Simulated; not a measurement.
How far a parabola holds: energy against volume of antifluorite Mg2Ge

We consider antifluorite Mg2Ge, described by r²SCAN (plane waves, PAW). Numerical settings: plane-wave cutoff 560 eV, 10×10×10 k mesh, Fermi–Dirac smearing 0.01 eV, scalar-relativistic PAW data made under PBE. The cell has no free parameter but its volume, all volumes share cutoff and mesh, and the runs aren't spin-polarised. Energies are free energies at the run's smearing, counted from the lowest row; static lattice.

| V (Å³/atom) | E (meV/atom) |
|---|---|
| 20.216 | ? |
| 20.647 | 6.44 |
| 21.077 | 1.56 |
| 21.507 | 0.00 |
| 21.937 | 1.43 |
| 22.367 | 5.58 |

The 5 complete rows are fitted with a parabola, E against V. With u = V - 21.5, the rows have u = -0.8530, -0.4230, 0.0070, 0.4370, 0.8670. Least squares gives E = -0.002 - 0.5441·u + 8.1318·u². Residuals (row less fit): 0.061, -0.123, 0.005, 0.117, -0.059; standard error 0.134 (degrees of freedom: 2). The fitted curve has its minimum at V = 21.5, where E = -0.01. Its curvature is d²E/dV² = 2 × 8.1318 meV/Å⁶, so B = V0·d²E/dV² × 0.1602 = 56.1 GPa.

What does the fit predict for E at V = 20.216, and how far is the calculated value from it?

u = -1.2840, so E = -0.002 - 0.5441 × (-1.2840) + 8.1318 × (-1.2840)² = 14.103 meV/atom. The calculation gives 14.98 meV/atom, 0.877 meV/atom above the prediction (5.9 % of the range of E in the table). The row lies outside the fitted rows, so this is an extrapolation. From the scatter of the fitted rows alone, a prediction at this place has a standard error of 0.318 meV/atom, so the miss is 2.8 times that.

The residuals are curvature that a parabola lacks, not noise. A solid that stiffens under compression and softens on expansion lies above the parabola at the compressed end and under it at the expanded end, as this row does. A third-order Birch-Murnaghan fit to the whole scan has B0 = 55.7 GPa. Only scans are tabulated whose curvature falls smoothly with volume, and where the parabola meets the shown rows within 5 % of their range and misses the end by 0.1 meV or more.

The program is an electronic-structure code.
